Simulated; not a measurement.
**Ligand exchange: C4H8O + AlH(OH)2 → C3H6O2 + AlH(CH3)(OH)**

Species: C4H8O (2-butanone) `CCC(C)=O`, singlet; AlH(OH)2, singlet; C3H6O2 (propionic acid) `CCC(=O)O`, singlet; AlH(CH3)(OH), singlet. The partners trade CH3 for OH: C–CH3 and Al–OH bonds give way to C–OH and Al–CH3.

Shapes, held fixed at every level: PBE0-D4/def2-TZVP. Flexible molecules stand in one conformer, not always the lowest. Programs: an electronic-structure code. Electronic energies: no zero-point or thermal term.

| level | kind | ΔE (kJ/mol) | less CCSD(T)/CBS estimate | core time (sum over the molecules) |
| --- | --- | --- | --- | --- |
| PBE-D4/def2-TZVPP | GGA | +69.0 | -21.9 | 35 s |
| r2SCAN-D4/def2-TZVPP | meta-GGA | +75.1 | -15.8 | 59 s |
| wB97X-V/def2-TZVPP | range-separated hybrid | +78.7 | -12.2 | 82 s |
| MP2/def2-TZVPP | perturbation theory | +91.4 | +0.5 | – |
| CCSD(T)/def2-TZVPP | coupled cluster or CI | +87.0 | -3.9 | 27 min |
| CCSD/def2-TZVPP | coupled cluster or CI | +88.8 | -2.1 | – |
| CCSD(T)/CBS estimate | coupled cluster or CI | +90.9 | 0.0 | 33 min |

The highest level, CCSD(T)/CBS estimate, gives ΔE = +90.9 kJ/mol; the levels span +69.0 to +91.4. The column of differences is taken from that level and isn't an error. No measured value is set beside it here. The CBS estimate extrapolates MP2 from def2-TZVPP and def2-QZVPP and adds CCSD(T) − MP2 in the triple-zeta set, cores frozen. Core time is wall time times threads, on shared x86 and Arm servers, and rough.

Time and hardware: 19 of the runs behind this (inputs of 6 to 13 atoms) took 0.45 s to 2.7 min of wall time each (median 6 s), on 2 to 4 threads of various Arm Neoverse and Intel Xeon processors (where recorded). Some hosts were shared, so the times are rough. The program was a development build.
